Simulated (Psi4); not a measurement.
# BH3 (borane): wB97M-V/def2-TZVPPD

What is the vertical electron affinity of BH3 (borane) at wB97M-V/def2-TZVPPD? 

The results are computed with Psi4 1.11.

2 further runs of the same task are left out: 2 set aside as unsound or not needed.

## Step 1: Starting point

The species is BH3 (4 atoms), meant as a singlet with charge 0. As SMILES, `B`. The coordinates come from a PBE0-D4/def2-TZVP relaxation.

Bond lengths: B1–H2 1.193 Å, B1–H3 1.193 Å, B1–H4 1.193 Å. Angles: H2–B1–H3 120.0°, H2–B1–H4 120.0°, H3–B1–H4 120.0°.

## Step 2: The energy at wB97M-V/def2-TZVPPD

Input file job.dat:

```
memory 1600 MB

molecule molecule1 {
  0 1
  B
  H 1 r2
  H 1 r3 2 a3
  H 1 r4 2 a4 3 d4

  r2 = 1.193489
  r3 = 1.193493
  a3 = 120.00312
  r4 = 1.193451
  a4 = 119.99514
  d4 = 179.98694
  units angstrom
  symmetry c1
}

set globals {
  basis                def2-TZVPPD
  puream               true
  e_convergence        1e-09
  d_convergence        1e-08
  scf_type             pk
  dft_radial_points    99
  dft_spherical_points 590
}

energy_value = energy("wb97m-v")
print_variables()
```

Command:

```bash
$ psi4 -n 1 job.dat job.out
```

job.out:

```text
[...]
  Running in c1 symmetry.
[...]
  Nuclear repulsion =    7.418840106720390
[...]
  Multiplicity = 1
[...]
  Nalpha       = 4
  Nbeta        = 4
[...]
    Number of basis functions: 88
[...]
   @RKS iter   1:   -26.56724283535744   -6.44400e-01   1.85879e-03 ADIIS/DIIS
[...]
   @RKS iter   8:   -26.58385622468474   -1.69109e-12   1.11554e-09 DIIS
[...]
    Orbital Energies [Eh]
    ---------------------
    Doubly Occupied:
       1A     -6.919742     2A     -0.626407     3A     -0.452412
       4A     -0.452403
[...]
  @RKS Final Energy:   -26.58385622468474
   => Energetics <=
    Nuclear Repulsion Energy =              7.4188401067203902
    One-Electron Energy =                 -49.0472880414707220
    Two-Electron Energy =                  18.3725675496138123
    DFT Exchange-Correlation Energy =      -3.3618037279024549
    Empirical Dispersion Energy =           0.0000000000000000
    VV10 Nonlocal Energy =                  0.0338278883542366
    Total Energy =                        -26.5838562246847410
[...]
 Multipole Moments:
 ------------------------------------------------------------------------------------
     Multipole            Electronic (a.u.)      Nuclear  (a.u.)        Total (a.u.)
 ------------------------------------------------------------------------------------
 L = 1.  Multiply by 2.5417464519 to convert [e a0] to [Debye]
 Dipole X            :         -0.0002566            0.0001894           -0.0000672
 Dipole Y            :          0.0000293           -0.0000376           -0.0000083
 Dipole Z            :         -0.0000541            0.0000389           -0.0000152
 Magnitude           :                                                    0.0000694
[...]
```

Wall time 24 s (1 thread of Intel Xeon 6975P-C (Granite Rapids), shared host); peak memory 0.88 GiB.

## Step 3: The doublet anion, same level

Input file bh3.py:

```python
import psi4

psi4.set_memory('1600 MB')
psi4.set_num_threads(1)
psi4.core.set_output_file('run.log', False)

m = psi4.geometry("""
-1 2
B
H 1 1.193489
H 1 1.193493 2 120.00312
H 1 1.193451 2 119.99514 3 179.98694
symmetry c1
""")

options = {'reference': 'uks', 'puream': True, 'e_convergence': 1e-09, 'd_convergence': 1e-08, 'scf_type': 'pk', 'dft_radial_points': 99, 'dft_spherical_points': 590, 'maxiter': 100}
psi4.set_options(options)

e = psi4.energy('wb97m-v/def2-TZVPPD')
print(f'total energy {e:.8f} hartree = {e * 27.211386:.5f} eV')
```

Command:

```bash
$ python bh3.py
```

run.log:

```text
[...]
  Running in c1 symmetry.
[...]
  Nuclear repulsion =    7.418840106720390
[...]
  Multiplicity = 2
[...]
  Nalpha       = 5
  Nbeta        = 4
[...]
    Number of basis functions: 88
[...]
   @UKS iter   1:   -26.43876502458272   -5.15922e-01   4.70650e-03 ADIIS/DIIS
[...]
   @UKS iter  10:   -26.57405753500867   -1.35110e-11   3.68976e-09 DIIS
[...]
   @S^2 Observed:                7.519116231E-01
[...]
    Orbital Energies [Eh]
    ---------------------
    Alpha Occupied:
       1A     -6.612186     2A     -0.365011     3A     -0.188445
       4A     -0.188436     5A      0.018408
    Alpha Virtual:
       6A      0.166186     7A      0.278628     8A      0.278632
       9A      0.284816    10A      0.284818    11A      0.307492
      12A      0.319579    13A      0.319583    14A      0.365490
      15A      0.387290    16A      0.469464    17A      0.487510
      18A      0.487515    19A      0.502879    20A      0.523878
      21A      0.523883    22A      0.524214    23A      0.524215
      24A      0.564231    25A      0.611677    26A      0.635895
[...]
  @UKS Final Energy:   -26.57405753500867
   => Energetics <=
    Nuclear Repulsion Energy =              7.4188401067203902
    One-Electron Energy =                 -51.2480411384915300
    Two-Electron Energy =                  20.6449405299089790
    DFT Exchange-Correlation Energy =      -3.4263000434256004
    Empirical Dispersion Energy =           0.0000000000000000
    VV10 Nonlocal Energy =                  0.0365030102790901
    Total Energy =                        -26.5740575350086701
[...]
 Multipole Moments:
 ------------------------------------------------------------------------------------
     Multipole            Electronic (a.u.)      Nuclear  (a.u.)        Total (a.u.)
 ------------------------------------------------------------------------------------
 L = 1.  Multiply by 2.5417464519 to convert [e a0] to [Debye]
 Dipole X            :          0.0000369            0.0001894            0.0002263
 Dipole Y            :          0.0000251           -0.0000376           -0.0000124
 Dipole Z            :         -0.0000626            0.0000389           -0.0000237
 Magnitude           :                                                    0.0002279
[...]
```

On the terminal:

```text
total energy -26.57405754 hartree = -723.11694 eV
```

Wall time 35 s (1 thread of Intel Xeon 6975P-C (Granite Rapids), shared host); peak memory 0.88 GiB.

## Step 4: Results

Level: wB97M-V/def2-TZVPPD.

| quantity | value |
| --- | --- |
| singlet BH3: total energy | -26.58386 Eh |
| singlet BH3: dipole moment | 0.00 D |
| singlet BH3: HOMO energy | -12.31 eV |
| singlet BH3: LUMO energy | -0.04 eV |
| singlet BH3: HOMO–LUMO gap | 12.27 eV |
| doublet anion: total energy | -26.57406 Eh |
| doublet anion: HOMO energy (highest over α and β) | 0.50 eV |
| doublet anion: LUMO energy (lowest over α and β) | 4.47 eV |
| doublet anion: ⟨S²⟩ | 0.752 |
| vertical electron affinity (to the doublet anion) | -0.267 eV |

The anion lies 0.27 eV (6.1 kcal/mol) above the neutral: the electron isn't bound at this level, and such a value depends on the basis. The HOMO (doublet anion) lies at positive energy, 0.50 eV; only total energies tell whether the electron is bound.
